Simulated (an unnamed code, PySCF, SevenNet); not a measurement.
How the bulk modulus B0 of rock-salt MgSe moves with the method

No measured value is used here.

```tsv
level (code)	value (GPa)	cell (Å³/atom)
SevenNet-l3i5	64.9	20.89
LDA (unnamed code)	?	19.59
PBE (unnamed code)	60.6	20.89
rVV10 (unnamed code)	60.0	21.14
r²SCAN+rVV10 (unnamed code)	68.0	20.28
HSE06-D3(BJ) (unnamed code)	73.8	19.36
Hartree–Fock (unnamed code)	?	21.63
MP2 (PySCF)	73.3 ± 2	19.97
```

Problem. Some entries are withheld; supply them.

Solution. 
- LDA (unnamed code), value (GPa): 69.1
- Hartree–Fock (unnamed code), value (GPa): 63.1

A ± on a computed value is a rough bar: the spread of its extrapolation, a floor set from checks against published values, or a statistical error. Each level is taken at its own relaxed cell. Cutoffs and k meshes differ between the levels. The unnamed code's density-functional and Hartree–Fock values are scalar-relativistic unless marked +SOC, with PAW data made under PBE.

Machine-learned potentials (SevenNet-l3i5) are trained on DFT data: a solid inside that data is no test of them.
